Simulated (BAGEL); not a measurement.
# MgCl (SMILES [Mg][Cl]): CASCI(10 orbitals)/6-31G(d,p) (density fitting with svp-jkfit, spherical functions)

What is the energy change on altering one bond length of MgCl at CASCI(10 orbitals)/6-31G** (density fitting with svp-jkfit, spherical functions)? 

Program for the calculation: BAGEL 1.2.2.

7 further runs of the same task are left out: 5 that didn't finish, 2 set aside as unsound or not needed.

### 1 The molecule

MgCl: 2 atoms, total charge 0, spin state doublet. As SMILES, `[Mg][Cl]`. Geometry: relaxed at PBE0-D4/def2-TZVP.

Bond lengths: Mg1–Cl2 2.210 Å.

### 2 A single-point energy at CASCI(10 orbitals)/6-31G(d,p) (density fitting with svp-jkfit, spherical functions)

File input.json:

```json
{ "bagel": [

{
  "title": "molecule",
  "basis": "6-31gss.json",
  "df_basis": "svp-jkfit",
  "geometry": [
    { "atom": "Mg", "xyz": [  1.80525537, -0.69031695,  0.89818683 ] },
    { "atom": "Cl", "xyz": [ -1.74969742,  0.57674441, -0.89043895 ] }
  ]
},
{
  "title": "hf",
  "charge": 1
},
{
  "title": "fci",
  "nstate": 1,
  "ncore": 12,
  "nspin": 1,
  "norb": 10
}

]}
```

The basis set 6-31G** is read from a file made from the Basis Set Exchange's data (not shown).

The run is started by

```bash
$ BAGEL_NUM_THREADS=1 BAGEL input.json > input.out
```

The program printed:

```text
* using 1 threads per process

  ===============================================================
  ===============================================================

  *** Geometry ***

  { "atom" : "Mg", "xyz" : [      1.805255,     -0.690317,      0.898187 ] },
  { "atom" : "Cl", "xyz" : [     -1.749697,      0.576744,     -0.890439 ] },

  Number of auxiliary basis functions:      240

  Since a DF basis is specified, we compute 2- and 3-index integrals:
    o Being stored without compression. Storage requirement is 0.002 GB

  Number of basis functions:       36
  Number of electrons      :       29

    * METHOD: MOLECULE                             0.03

  *** RHF ***

  === Nuclear Repulsion ===
    48.8458973172

      * DIIS with orbital gradients will be used.

  === RHF iteration (6-31gss.json) ===
      0       -658.81650651          0.01472853           0.00
      1       -658.85630241          0.00570662           0.00
      2       -658.86244146          0.00083451           0.00
      3       -658.86267425          0.00024975           0.00
      4       -658.86269694          0.00009444           0.00
      5       -658.86270210          0.00002743           0.00
      6       -658.86270248          0.00000450           0.00
      7       -658.86270249          0.00000064           0.00
      8       -658.86270249          0.00000018           0.00
      9       -658.86270249          0.00000005           0.00
     10       -658.86270249          0.00000001           0.00
    * SCF iteration converged.

    * Permanent dipole moment:
           (   -3.918050,     1.396477,    -1.971313) a.u.

    * METHOD: HF                                   0.07

  ---------------------------
        FCI calculation
  ---------------------------

  Performs exactly the same way as Knowles & Handy 1984 CPL

  o alpha-beta strings
      length:           165
  o size of the space
      determinant space:  5400
      spin-adapted space: 3300

  o single displacement lists (alpha)
      length:          2880
  o single displacement lists (beta)
      length:           810
 Constructing space of all determinants that can formed by removing 1 electron from 3 alpha and 2 beta electrons.

 Space is made up of 4 determinants.
  o forming links

     guess   0:   closed 11........           open ..1.......

  === FCI iteration ===

      0  0      -659.13622845     5.94e-04      0.00
      1  0      -659.13858539     1.69e-04      0.00
      2  0      -659.13874699     5.05e-05      0.00
      3  0      -659.13875839     1.27e-05      0.00
      4  0      -659.13875892     2.52e-06      0.00
      5  0      -659.13875894     4.08e-07      0.00
      6  0      -659.13875894     7.91e-08      0.00
      7  0      -659.13875894     1.24e-08      0.00
      8  0      -659.13875894     2.59e-09      0.00
      9  0      -659.13875894     5.44e-10      0.00
     10  0      -659.13875894     1.05e-10      0.00
     11  0 *    -659.13875894     1.63e-11      0.00

     * ci vector, state   0, <S^2> = 0.7500
       22a.......    -0.9980145151

    * METHOD: FCI                                  0.03

  ===============================================================
```

It took 0.38 s on 1 thread of Intel Xeon 6975P-C (Granite Rapids), shared host.

### 3 The distorted shape

File input.json:

```json
{ "bagel" : [

{
  "title" : "molecule",
  "basis" : "6-31gss.json",
  "df_basis" : "svp-jkfit",
  "geometry" : [
    { "atom" : "Mg", "xyz" : [  1.98940918, -0.76179017,  0.99401484 ] },
    { "atom" : "Cl", "xyz" : [ -1.74865807,  0.79518164, -0.71658604 ] }
  ]
},
{
  "title" : "hf",
  "charge" : 1
},
{
  "title" : "fci",
  "nstate" : 1,
  "ncore" : 12,
  "nspin" : 1,
  "norb" : 10
}

]}
```

The basis set 6-31G** is read from a file made from the Basis Set Exchange's data (not shown).

The run is started by

```bash
$ BAGEL_NUM_THREADS=1 BAGEL input.json > input.out
```

The program printed:

```text
* using 1 threads per process

  ===============================================================
  ===============================================================

  *** Geometry ***

  { "atom" : "Mg", "xyz" : [      1.989409,     -0.761790,      0.994015 ] },
  { "atom" : "Cl", "xyz" : [     -1.748658,      0.795182,     -0.716586 ] },

  Number of auxiliary basis functions:      240

  Since a DF basis is specified, we compute 2- and 3-index integrals:
    o Being stored without compression. Storage requirement is 0.002 GB

  Number of basis functions:       36
  Number of electrons      :       29

    * METHOD: MOLECULE                             0.03

  *** RHF ***

  === Nuclear Repulsion ===
    46.4074476564

      * DIIS with orbital gradients will be used.

  === RHF iteration (6-31gss.json) ===
      0       -658.80589913          0.01492948           0.00
      1       -658.84759183          0.00607504           0.00
      2       -658.85501839          0.00084824           0.00
      3       -658.85522991          0.00021611           0.00
      4       -658.85524429          0.00006532           0.00
      5       -658.85524659          0.00002360           0.00
      6       -658.85524691          0.00000568           0.00
      7       -658.85524692          0.00000083           0.00
      8       -658.85524692          0.00000023           0.00
      9       -658.85524692          0.00000007           0.00
     10       -658.85524692          0.00000001           0.00
    * SCF iteration converged.

    * Permanent dipole moment:
           (   -4.127913,     1.719350,    -1.889001) a.u.

    * METHOD: HF                                   0.07

  ---------------------------
        FCI calculation
  ---------------------------

  Performs exactly the same way as Knowles & Handy 1984 CPL

  o alpha-beta strings
      length:           165
  o size of the space
      determinant space:  5400
      spin-adapted space: 3300

  o single displacement lists (alpha)
      length:          2880
  o single displacement lists (beta)
      length:           810
 Constructing space of all determinants that can formed by removing 1 electron from 3 alpha and 2 beta electrons.

 Space is made up of 4 determinants.
  o forming links

     guess   0:   closed 11........           open ..1.......

  === FCI iteration ===

      0  0      -659.13438373     5.36e-04      0.00
      1  0      -659.13636521     1.54e-04      0.00
      2  0      -659.13650463     4.63e-05      0.00
      3  0      -659.13651461     1.20e-05      0.00
      4  0      -659.13651508     2.44e-06      0.00
      5  0      -659.13651510     4.04e-07      0.00
      6  0      -659.13651510     7.16e-08      0.00
      7  0      -659.13651510     1.24e-08      0.00
      8  0      -659.13651510     2.59e-09      0.00
      9  0      -659.13651510     5.35e-10      0.00
     10  0      -659.13651510     1.03e-10      0.00
     11  0 *    -659.13651510     1.73e-11      0.00

     * ci vector, state   0, <S^2> = 0.7500
       22a.......     0.9982831199

    * METHOD: FCI                                  0.03

  ===============================================================
```

Run time: 0.4 s. Hardware: 1 thread of Intel Xeon 6975P-C (Granite Rapids), shared host.

### 4 Results

At CASCI(10 orbitals)/6-31G** (density fitting with svp-jkfit, spherical functions), 12 inactive orbitals:

| quantity | value |
| --- | --- |
| first shape: total energy | -659.13876 Eh |
| distorted shape: total energy | -659.13652 Eh |
| energy change with the Mg1–Cl2 bond stretched from 2.210 to 2.326 Å | 0.061 eV |

What this shows: With the Mg1–Cl2 bond stretched from 2.210 to 2.326 Å the energy rises by 0.06 eV (1.4 kcal/mol). The first shape isn't relaxed at this level, so the change isn't measured from a minimum.
